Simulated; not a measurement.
Reaction: N2H4 (SMILES NN) → N2H4+ (parent SMILES NN, doublet) + e-
Each species at its own B3LYP-D3(BJ)/def2-TZVP minimum.

Quantity: adiabatic ionisation energy (0 K, harmonic B3LYP-D3(BJ) zero-point energies), in eV. UHF or UKS for unpaired electrons; spin-orbit terms are left out. Cores are frozen in correlated methods. Rows without X2C or -DK are non-relativistic. CBS(X,Y): correlation extrapolated as X^-3, Hartree-Fock from the larger set. A bracket is a step between two methods taken in the basis named. '+ core + X2C': CCSD(T) terms for core correlation (cc-pwCVTZ) and scalar relativity (cc-pVTZ-DK). The spin of H4N2+ (parent SMILES NN, doublet) was assumed, and the state is the lowest solution found for it.

Measured: 8.10 eV (CCCBDB table in ASE).

```tsv
level	program	adiabatic ionisation energy (eV)	error against that value
MP2/CBS(cc-pVTZ,cc-pVQZ)	unnamed code	8.05	-0.05
CCSD(T)/cc-pVDZ	unnamed code	7.46	-0.64
CCSD(T)/cc-pVQZ	unnamed code	7.95	-0.15
CCSD(T)/CBS(cc-pVTZ,cc-pVQZ) + core + X2C	unnamed code	8.01	-0.09
CCSDT(Q)/cc-pVDZ	unnamed code	7.46	-0.64
CCSDT(Q)/cc-pVTZ	unnamed code	7.83	-0.27
CCSD(T)/CBS(cc-pVTZ,cc-pVQZ) + [CCSDT(Q) - CCSD(T)]/cc-pVDZ + core + X2C	unnamed code	8.01	-0.09
CCSD(T)/CBS(cc-pVTZ,cc-pVQZ) + [CCSDT(Q) - CCSD(T)]/cc-pVTZ + core + X2C	unnamed code	8.00	-0.10
```
